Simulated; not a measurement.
# Nudged elastic band run: BClFH₃

Input:

```yaml
crystal:
  periodic: [false, false, false]
  atoms:
    - { symbol: B, position_ang: [-0.006027, 0.304908, 0.094932] }
    - { symbol: Cl, position_ang: [-0.016273, 0.730949, 1.807034] }
    - { symbol: H, position_ang: [1.041974, 0.257701, -0.451079] }
    - { symbol: H, position_ang: [-1.051069, 0.188436, -0.446382] }
    - { symbol: F, position_ang: [0.076836, -2.16715, 0.577976] }
    - { symbol: H, position_ang: [0.074858, -2.044044, 1.498218] }
basis:
  gaussian: { orbitals: def2-TZVP }
hamiltonian:
  xc: b3lyp
  dispersion: d4
neb:
  order_check: false
  images: 5
  f_tol: 0.05
  max_iterations: 60
  final_atoms:
    - { symbol: B, position_ang: [0.01319525, -0.31839694, -0.4930286] }
    - { symbol: Cl, position_ang: [0.00891785, 0.02361586, 2.59991515] }
    - { symbol: H, position_ang: [1.04938512, 0.25702352, -0.61876503] }
    - { symbol: H, position_ang: [-1.05919216, 0.18742021, -0.61427207] }
    - { symbol: F, position_ang: [0.05689833, -1.62607485, -0.26071929] }
    - { symbol: H, position_ang: [0.0510946, -1.25278781, 2.46756884] }
  initial_path:
    images:
      - { positions_ang: [[-0.006027, 0.304908, 0.094932], [-0.016273, 0.730949, 1.807034], [1.041974, 0.257701, -0.451079], [-1.051069, 0.188436, -0.446382], [0.076836, -2.16715, 0.577976], [0.074858, -2.044044, 1.498218]] }
      - { positions_ang: [[-0.00466341, 0.20743388, 0.06709431], [-0.01118859, 0.47323382, 1.94493672], [1.03741918, 0.18217442, -0.49529582], [-1.04493783, 0.13338877, -0.49194408], [0.07515531, -1.95653824, 0.54666259], [0.06851433, -1.76889265, 1.50924528]] }
      - { positions_ang: [[-0.00329982, 0.10995977, 0.03925663], [-0.00610418, 0.21551863, 2.08283943], [1.03286437, 0.10664783, -0.53951263], [-1.03880665, 0.07834154, -0.53750616], [0.07347462, -1.74592647, 0.51534917], [0.06217066, -1.4937413, 1.52027256]] }
      - { positions_ang: [[-0.00193622, 0.01248565, 0.01141894], [-0.00101976, -0.04219655, 2.22074215], [1.02830955, 0.03112125, -0.58372945], [-1.03267548, 0.02329431, -0.58306824], [0.07179393, -1.53531471, 0.48403576], [0.05582699, -1.21858995, 1.53129984]] }
      - { positions_ang: [[0.0031076, -0.09780855, -0.15673024], [0.00229277, -0.02025908, 2.34713315], [1.03533474, 0.10642201, -0.59540797], [-1.04151437, 0.07800294, -0.59346952], [0.06682873, -1.56556809, 0.23578407], [0.05424952, -1.22998923, 1.84338951]] }
      - { positions_ang: [[0.00815142, -0.20810274, -0.32487942], [0.00560531, 0.00167839, 2.47352415], [1.04235993, 0.18172277, -0.6070865], [-1.05035327, 0.13271158, -0.60387079], [0.06186353, -1.59582147, -0.01246761], [0.05267206, -1.24138852, 2.15547918]] }
      - { positions_ang: [[0.01319525, -0.31839694, -0.4930286], [0.00891785, 0.02361586, 2.59991515], [1.04938512, 0.25702352, -0.61876503], [-1.05919216, 0.18742021, -0.61427207], [0.05689833, -1.62607485, -0.26071929], [0.0510946, -1.25278781, 2.46756884]] }
```

Launched with:

```bash
$ dft run input.yaml --threads 4 --pin off --max-ram 5120MiB --backend cpu --events-out ev --progress --plain --runs-dir out
```

Output, in part (warnings, iteration lines, the closing report on the highest movable image, with atoms numbered from 0):

```
NEB end point (image 0): max|allowed force component| = 1.132e-3 eV/Å (the criterion of neb.relax_end_points is 1.000e-2)
NEB end point (image 6): max|allowed force component| = 7.805e-3 eV/Å (the criterion of neb.relax_end_points is 1.000e-2)
NEB iter   1: max|band force component| = 4.392e0 eV/Å  barrier→ = 1.7164 eV  barrier← = 2.2552 eV  Δτ_max = 0.2000 Å  (177 SCF iters)
NEB iter   2: max|band force component| = 2.257e0 eV/Å  barrier→ = 0.6230 eV  barrier← = 1.1619 eV  Δτ_max = 0.1989 Å  (179 SCF iters)
NEB iter   3: max|band force component| = 1.237e0 eV/Å  barrier→ = 0.6024 eV  barrier← = 1.1412 eV  Δτ_max = 0.2000 Å  (157 SCF iters)
NEB iter   4: max|band force component| = 6.584e0 eV/Å  barrier→ = 0.4424 eV  barrier← = 0.9812 eV  Δτ_max = 0.0899 Å  (154 SCF iters)
NEB iter   5: max|band force component| = 6.650e-1 eV/Å  barrier→ = 0.4096 eV  barrier← = 0.9485 eV  Δτ_max = 0.0426 Å  (154 SCF iters)
NEB iter   6: max|band force component| = 7.122e-1 eV/Å  barrier→ = 0.3849 eV  barrier← = 0.9237 eV  CI = image 3  Δτ_max = 0.1013 Å  (149 SCF iters)
NEB iter   7: max|band force component| = 3.447e-1 eV/Å  barrier→ = 0.4822 eV  barrier← = 1.0211 eV  CI = image 3  Δτ_max = 0.0343 Å  (155 SCF iters)
NEB iter   8: max|band force component| = 1.543e-1 eV/Å  barrier→ = 0.4737 eV  barrier← = 1.0125 eV  CI = image 3  Δτ_max = 0.0117 Å  (153 SCF iters)
NEB iter   9: max|band force component| = 7.994e-2 eV/Å  barrier→ = 0.4723 eV  barrier← = 1.0111 eV  CI = image 3  Δτ_max = 0.0059 Å  (152 SCF iters)
NEB iter  10: max|band force component| = 2.857e-2 eV/Å  barrier→ = 0.4722 eV  barrier← = 1.0110 eV  CI = image 3  Δτ_max = 0.0000 Å  (271 SCF iters)
Total energy: -15967.41102962 eV, -586.7915322387 hartree
Atom 0 at     0.011684    -0.197799     0.022652 Å, force    -0.000006    -0.015692     0.021699 eV/Å
Atom 1 at     0.005950     0.183057     2.035047 Å, force     0.000212    -0.006722    -0.001979 eV/Å
Atom 2 at     1.049425     0.155970    -0.419451 Å, force    -0.003087     0.002870    -0.007678 eV/Å
Atom 3 at    -1.046470     0.097315    -0.414126 Å, force     0.003345     0.002804    -0.007851 eV/Å
Atom 4 at     0.054651    -1.700242     0.380553 Å, force    -0.000452     0.006271    -0.006339 eV/Å
Atom 5 at     0.045060    -1.267501     1.476023 Å, force    -0.000013     0.010469     0.002147 eV/Å
Dipole moment:     0.002786    -0.093606     0.076383 e Å
```

The forces met the threshold. A vibrational analysis at the climbing image gives one clearly imaginary mode, 935i cm⁻¹: a first-order saddle point. The orbitals stay closed-shell, which can raise the energy where a bond breaks towards radicals; this wasn't checked here.

Final band (atoms are numbered from 1 in the order of the input):

```tsv
image	path coordinate (Å)	energy (eV)	B1–Cl2 (Å)	F5–H6 (Å)	B1–F5 (Å)
0	0.00	0.00	1.76	0.93	2.52
1	0.42	0.03	1.79	0.93	2.21
2	0.84	0.19	1.86	0.97	1.82
3	1.26	0.47	2.05	1.18	1.55
4	1.77	-0.18	2.43	1.72	1.37
5	2.28	-0.50	2.85	2.23	1.34
6	2.79	-0.54	3.11	2.75	1.33
```

The run took 48 s on 4 threads of Arm Neoverse V1 (shared host), peak memory 0.19 GiB.
